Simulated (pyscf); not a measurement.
Optimised with ωB97X-D3(BJ)/def2-SVP in PySCF.

### Question
For H₂N–BH–F (SMILES NBF) + H₂ (SMILES [H][H]) -> H₂B–F (SMILES BF) + NH₃ (SMILES N), a four-centre exchange (singlet surface; B–N, H–H broken, B–H, H–N formed), PBE/def2-TZVP gives ΔE‡ = 38.5 kcal/mol and ΔE = +29.5 kcal/mol (zero: the separated reactants). In which direction and how far do PBE0-D3(BJ)/def2-TZVP, M06-2X/def2-TZVP, ωB97M-D3(BJ)/def2-TZVP move these?

### Answer
PBE0-D3(BJ): ΔE‡ = 39.8 kcal/mol, ΔE = +29.2 kcal/mol; M06-2X: ΔE‡ = 45.6 kcal/mol, ΔE = +30.5 kcal/mol; ωB97M-D3(BJ): ΔE‡ = 44.2 kcal/mol, ΔE = +28.8 kcal/mol. PBE's barrier lies under all of them, by 1.3 to 7.1 kcal/mol. Its reaction energy lies among theirs. On the product side the descent ends in an adduct with a B–N contact, 23.4 kcal/mol under the separated species and 39.4 kcal/mol under the saddle at ωB97X-D3(BJ)/def2-TZVP. What is counted as broken (B–N) persists as a longer contact in the product adduct; parting that adduct is a step of its own. At the saddle there is also a short B–H contact that neither side keeps. This is the saddle that the search found; another between the same sides may lie lower.
